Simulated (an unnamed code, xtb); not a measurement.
**Relative energy of two isomers of C4H4O2**

We compare a, `C=C1CC(=O)O1`, a singlet, with b, `Oc1ccoc1`, a singlet. Both are isolated molecules in the gas phase, relaxed with B3LYP/def2-SVP; the shapes shown needn't be the lowest conformers.

a (Å):

```csv
atom,x (Å),y (Å),z (Å)
C,0.4351,1.7841,0.3920
C,0.8030,0.7438,-0.3427
C,0.8448,-0.7646,-0.2726
C,1.4447,-0.6126,-1.6744
O,1.8585,-1.2877,-2.5552
O,1.3599,0.7742,-1.6321
H,0.0121,1.6298,1.3851
H,0.5494,2.8022,0.0154
H,-0.1242,-1.2856,-0.2455
H,1.5266,-1.2066,0.4696
```

b (Å):

```yaml
atoms:
  - { symbol: C, position_ang: [-1.0833, 0.8539, 0.7643] }
  - { symbol: C, position_ang: [0.3208, 0.9409, 0.4696] }
  - { symbol: C, position_ang: [0.4980, 0.2251, -0.6824] }
  - { symbol: C, position_ang: [-1.6428, 0.0944, -0.2299] }
  - { symbol: O, position_ang: [-1.7594, 1.3982, 1.8058] }
  - { symbol: O, position_ang: [-0.6723, -0.2872, -1.1109] }
  - { symbol: H, position_ang: [-1.1428, 1.8872, 2.3636] }
  - { symbol: H, position_ang: [1.0871, 1.4645, 1.0391] }
  - { symbol: H, position_ang: [1.3745, 0.0052, -1.2870] }
  - { symbol: H, position_ang: [-2.6568, -0.2369, -0.4286] }
```

Energies in hartree; the thermal terms are from B3LYP/def2-SVP harmonic frequencies (ideal gas, rigid rotor, one conformer each, 298.15 K, 1 atm) and include the zero-point energy:

|  | a | b |
| --- | --- | --- |
| E, CCSD(T)/def2-SVP | −304.196859 | −304.192665 |
| E, MP2/def2-SVP | −304.130655 | −304.130687 |
| E, MP2/def2-TZVPP | −304.696349 | −304.698502 |
| zero-point energy | 0.072477 | 0.074257 |
| H(298 K) − E | 0.078568 | 0.080173 |
| G(298 K) − E | 0.044043 | 0.046120 |

Q: Correct the CCSD(T) difference for the basis set by the MP2 change, then work out ΔE, ΔE₀, ΔH and ΔG for a → b in kcal/mol (1 Eh = 627.51 kcal/mol) and the equilibrium ratio [b]/[a].

A: 1. Differences b − a: CCSD(T) +0.004194, MP2 in the small set −0.000032, MP2 in the large set −0.002153 Eh.
2. ΔE = +0.004194 + (−0.002153 − (−0.000032)) = +0.002073 Eh = +1.30 kcal/mol.
3. ΔE₀ = ΔE + ΔZPE = +0.002073 + (+0.001780) Eh = +2.42 kcal/mol.
4. ΔH = ΔE + (+0.001605) Eh = +2.31 kcal/mol.
5. ΔG = ΔE + (+0.002077) Eh = +2.60 kcal/mol, so ΔS = (ΔH − ΔG)/T = −4.2 J/(mol K).
6. kT = 0.9442 mEh, so K = [b]/[a] = exp(−ΔG/kT) = exp(−4.40) ≈ 0.012.

Structure a is favoured at this temperature. An error of 1 kcal/mol in ΔG would change K by a factor of 5.4. GFN2-xTB, HF/STO-3G gave ΔE the other sign. Mirror images and further conformers aren't counted.

As drawn, b has 3 C∷C, 2 C∷O, 1 O–H in place of 1 C=C, 2 C–C, 1 C=O, 1 C–O, 1 C–H (∷ is an aromatic bond). Structure a has a 4-membered ring, b a 5-membered ring (with an aromatic ring).

Other levels gave ΔE = −13.9 (GFN2-xTB); −6.8 (HF/STO-3G, GFN2-xTB geometries); +0.2 (r2SCAN-D4/def2-SVP, GFN2-xTB geometries); +1.0 (B3LYP/def2-SVP); +3.9 (HF/def2-SVP); 0.0 (MP2/def2-SVP); +2.6 (CCSD(T)/def2-SVP) kcal/mol. The correlated steps freeze 6 core orbitals. Programs: unnamed code, xtb 6.7.1.

Wall-clock times with 10 atoms in the input: unnamed code (12 runs), 0.34 s to 3 min each. They ran on 2 threads of Intel Xeon at 2.7 GHz. The times give a sense of scale. The hosts were shared, and the unnamed code was a development build.
